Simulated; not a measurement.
Input file for the program: R-CCSD(T)/aug-cc-pVDZ on C2H4 (SMILES C=C) with ghost functions, monomers drawn apart or pushed together.

Input:
```yaml
crystal:
  periodic: [false, false, false]
  atoms:
    - {symbol: C, position_ang: [-0.44378606, 0.26334721, 0.86129778]}
    - {symbol: C, position_ang: [0.71425943, -0.14896037, 0.36590407]}
    - {symbol: H, position_ang: [-0.82173161, -0.10254413, 1.80829003]}
    - {symbol: H, position_ang: [-1.05551818, 0.98643933, 0.33427706]}
    - {symbol: H, position_ang: [1.09652573, 0.21700552, -0.57961663]}
    - {symbol: H, position_ang: [1.32753172, -0.87556928, 0.88562476]}
basis:
  gaussian:
    orbitals: aug-cc-pVDZ
    ghost_atoms:
      - {symbol: C, position_ang: [-0.54374114, 1.04118114, 4.31154302]}
      - {symbol: O, position_ang: [-0.52030142, -0.33327125, 3.99161009]}
      - {symbol: C, position_ang: [0.78756542, -0.86335354, 3.99650576]}
      - {symbol: H, position_ang: [0.03101771, 1.62937434, 3.58495528]}
      - {symbol: H, position_ang: [-0.13346434, 1.22429758, 5.31310128]}
      - {symbol: H, position_ang: [-1.58368142, 1.36336211, 4.28890602]}
      - {symbol: H, position_ang: [1.42926428, -0.34745997, 3.27126372]}
      - {symbol: H, position_ang: [0.71383128, -1.91527623, 3.72464478]}
      - {symbol: H, position_ang: [1.24742638, -0.78093526, 4.98986892]}
magnetization: {spin_polarized: false}
correlation: {method: ccsd_t, electrons: outside_noble_gas}
scf: {lower_state_search: off}
```

The head of its log:

```
WARN dft: RAYON_NUM_THREADS=1 ignored (pool sized by the plan → 1); use --threads N
Functional definition: HF
these checks for a lower state are left out or cut short: stability, starts, cluster_reference, orbital_swaps, neighbouring_geometries, increment
integrals: 0.90 GiB planned
1692 factors; integrals over basis functions are off by at most 1.1e-3 eV
mean field: 0.57 GiB planned
mean field evaluation 1: about -2121.8870 eV, gradient 2.6e1 eV
mean field evaluation 2: about -2121.8871 eV, gradient 2.6e1 eV
mean field evaluation 4: about -2123.6694 eV, gradient 1.9e0 eV
mean field evaluation 8: about -2123.6835 eV, gradient 8.4e-5 eV
mean field -2123.68353603 eV, -78.0439304649 hartree, gradient 1.4e-6 eV, S^2 0.000000; 0 other end points of the search recorded, 0 dependent functions left out
2 core orbitals not correlated
reference -2123.68353603 eV, -78.0439304649 hartree; 6, 6 occupied and 197, 197 virtual orbitals, 1692 factors
```

Q: Give the final energy of this run.

A: -78.3693 hartree (reference determinant -78.0439, T1 diagnostic 0.010).
